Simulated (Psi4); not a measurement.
# DSD-PBEP86/def2-SVPD (density fitting for correlation) run of [PHF3]+ (SMILES F[PH+](F)F)

What is the vertical electron affinity of [PHF3]+ at DSD-PBEP86/def2-SVPD (density fitting for correlation)? 

The calculation is run with Psi4 1.11.

4 further runs of the same task are left out: 1 that didn't finish, 3 set aside as unsound or not needed.

## Step 1: The system as given

[PHF3]+ has 5 atoms, charge +1, and is taken as a singlet. SMILES: `F[PH+](F)F`. Geometry: relaxed at GFN2-xTB.

Bond lengths: F1–P2 1.523 Å, P2–F3 1.524 Å, P2–F4 1.524 Å, P2–H5 1.373 Å. Angles: F1–P2–F3 103.7°, F1–P2–F4 103.7°, F3–P2–F4 103.7°, F1–P2–H5 114.8°, F3–P2–H5 114.7°, F4–P2–H5 114.8°.

## Step 2: A single-point energy at DSD-PBEP86/def2-SVPD (density fitting for correlation)

The input, input.dat:

```
memory 1.6 GB

molecule molecule1 {
  1 1
  F     -0.656630    -0.057650     1.326690
  P      0.069480     0.083300    -0.005190
  F      0.694150    -1.289710    -0.222090
  F     -1.059590     0.131070    -1.027050
  H      0.952580     1.133000    -0.072370
  symmetry c1
  no_reorient
  no_com
}

set globals {
  basis def2-SVPD
  reference rks
  puream true
  e_convergence 1e-09
  d_convergence 1e-08
  scf_type pk
  dft_radial_points 99
  dft_spherical_points 590
  num_frozen_docc 8
}

result = energy('dsd-pbep86')
```

Run with:

```bash
$ psi4 input.dat output.dat -n 1
```

output.dat:

```text
[...]
  Running in c1 symmetry.
[...]
  Nuclear repulsion =  205.959217613234301
[...]
  Multiplicity = 1
[...]
  Nalpha       = 21
  Nbeta        = 21
[...]
    Number of basis functions: 101
[...]
   @RKS iter   1:  -639.65368421299092    4.21419e-01   5.11838e-03 ADIIS/DIIS
[...]
   @RKS iter  10:  -639.76724472955300   -8.52651e-12   3.12015e-09 DIIS
[...]
    Orbital Energies [Eh]
    ---------------------
    Doubly Occupied:
       1A    -79.477613     2A    -26.078840     3A    -26.078802
       4A    -26.078642     5A     -7.696571     6A     -5.688395
       7A     -5.688390     8A     -5.684864     9A     -1.842706
      10A     -1.782932    11A     -1.782765    12A     -1.148685
      13A     -1.017921    14A     -1.013916    15A     -1.013889
      16A     -0.936600    17A     -0.936554    18A     -0.899297
      19A     -0.899226    20A     -0.880351    21A     -0.871404
[...]
  @RKS Final Energy:  -639.76724472955300
   => Energetics <=
    Nuclear Repulsion Energy =            205.9592176132343013
    One-Electron Energy =               -1285.3974812702447252
    Two-Electron Energy =                 455.2088295712698027
    DFT Exchange-Correlation Energy =     -15.5378106438125645
    Empirical Dispersion Energy =           0.0000000000000000
    VV10 Nonlocal Energy =                  0.0000000000000000
    Total Energy =                       -639.7672447295531128
[...]
 Multipole Moments:
 ------------------------------------------------------------------------------------
     Multipole            Electronic (a.u.)      Nuclear  (a.u.)        Total (a.u.)
 ------------------------------------------------------------------------------------
 L = 1.  Multiply by 2.5417464519 to convert [e a0] to [Debye]
 Dipole X            :         14.2803685          -13.6133035            0.6670650
 Dipole Y            :         16.9803221          -16.1838224            0.7964997
 Dipole Z            :         -1.0852836            1.0350597           -0.0502239
 Magnitude           :                                                    1.0401490
[...]
```

It took 8.1 s on 1 thread of AMD EPYC 9R45 (Zen 5), shared host; peak memory 0.67 GiB.

## Step 3: Doublet neutral PHF3, same level

The input, f3hp.xyz:

```xyz
5
F3HP
F     -0.656630    -0.057650     1.326690
P      0.069480     0.083300    -0.005190
F      0.694150    -1.289710    -0.222090
F     -1.059590     0.131070    -1.027050
H      0.952580     1.133000    -0.072370
```

The input, f3hp.py:

```python
import psi4

psi4.set_memory('1600 MB')
psi4.set_num_threads(1)
psi4.core.set_output_file('f3hp.out', False)

with open('f3hp.xyz') as f:
    atoms = ''.join(f.readlines()[2:])
mol = psi4.geometry('0 2\n' + atoms + 'symmetry c1\nno_reorient\nno_com')

options = {'basis': 'def2-SVPD', 'reference': 'uks', 'puream': True, 'e_convergence': 1e-09, 'd_convergence': 1e-08, 'scf_type': 'pk', 'dft_radial_points': 99, 'dft_spherical_points': 590, 'num_frozen_docc': 8, 'maxiter': 200}
psi4.set_options(options)

energy_value, wavefunction = psi4.energy('dsd-pbep86', return_wfn=True)
print('E =', round(energy_value, 9))
```

Run with:

```bash
$ python f3hp.py
```

f3hp.out:

```text
[...]
  Running in c1 symmetry.
[...]
  Nuclear repulsion =  205.959217613234301
[...]
  Multiplicity = 2
[...]
  Nalpha       = 22
  Nbeta        = 21
[...]
    Number of basis functions: 101
[...]
   @UKS iter   1:  -639.86265546890445    2.12448e-01   4.54334e-03 ADIIS/DIIS
[...]
   @UKS iter  27:  -639.94056460246873   -1.87583e-11   8.55928e-09 DIIS
[...]
   @S^2 Observed:                7.576835649E-01
[...]
    Orbital Energies [Eh]
    ---------------------
    Alpha Occupied:
       1A    -79.151204     2A    -25.808392     3A    -25.805875
       4A    -25.805847     5A     -7.372228     6A     -5.366680
       7A     -5.364974     8A     -5.360537     9A     -1.579220
      10A     -1.523420    11A     -1.520696    12A     -0.882990
      13A     -0.764505    14A     -0.755255    15A     -0.748816
      16A     -0.685075    17A     -0.683318    18A     -0.644393
      19A     -0.641570    20A     -0.628235    21A     -0.593825
      22A     -0.154904
    Alpha Virtual:
      23A      0.062397    24A      0.069894    25A      0.085191
[...]
  @UKS Final Energy:  -639.94056460246873
   => Energetics <=
    Nuclear Repulsion Energy =            205.9592176132343013
    One-Electron Energy =               -1297.3230388054546438
    Two-Electron Energy =                 467.0620850385893164
    DFT Exchange-Correlation Energy =     -15.6388284488377796
    Empirical Dispersion Energy =           0.0000000000000000
    VV10 Nonlocal Energy =                  0.0000000000000000
    Total Energy =                       -639.9405646024687258
[...]
 Multipole Moments:
 ------------------------------------------------------------------------------------
     Multipole            Electronic (a.u.)      Nuclear  (a.u.)        Total (a.u.)
 ------------------------------------------------------------------------------------
 L = 1.  Multiply by 2.5417464519 to convert [e a0] to [Debye]
 Dipole X            :         13.5994377          -13.6133035           -0.0138658
 Dipole Y            :         16.4734593          -16.1838224            0.2896369
 Dipole Z            :         -1.0078441            1.0350597            0.0272156
 Magnitude           :                                                    0.2912430
[...]
```

The script printed:

```text
E = -640.309406946
```

Wall time 28 s (1 thread of AMD EPYC 9R45 (Zen 5), shared host); peak memory 0.67 GiB.

## Step 4: Outcome

At DSD-PBEP86/def2-SVPD (density fitting for correlation), 8 core orbitals frozen:

```
                                                                      quantity          value
                                                 singlet [PHF3]+: total energy  -640.13184 Eh
                            singlet [PHF3]+: HOMO energy (SCF part's orbitals)      -23.71 eV
                            singlet [PHF3]+: LUMO energy (SCF part's orbitals)       -5.16 eV
                          singlet [PHF3]+: HOMO–LUMO gap (SCF part's orbitals)       18.56 eV
                                            doublet neutral PHF3: total energy  -640.30941 Eh
doublet neutral PHF3: HOMO energy (SCF part's orbitals) (highest over α and β)       -4.22 eV
 doublet neutral PHF3: LUMO energy (SCF part's orbitals) (lowest over α and β)        1.70 eV
                                                    doublet neutral PHF3: ⟨S²⟩          0.758
                           vertical electron affinity (to the doublet neutral)       4.832 eV
```

**Reading.** At fixed nuclei the extra electron is bound by 4.83 eV (466 kJ/mol).
